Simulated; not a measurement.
The gradient vanishes at this geometry of SO2.

```xyz
3

S      0.0000     0.0000    -0.4932
O      1.2555     0.0000     0.2466
O     -1.2555     0.0000     0.2466
```
Charge 0, spin multiplicity 1.

Minimum or saddle, according to PBE/def2-TZVP, restricted as run?

Minimum. Harmonic wavenumbers (cm⁻¹): 492, 1114, 1308.
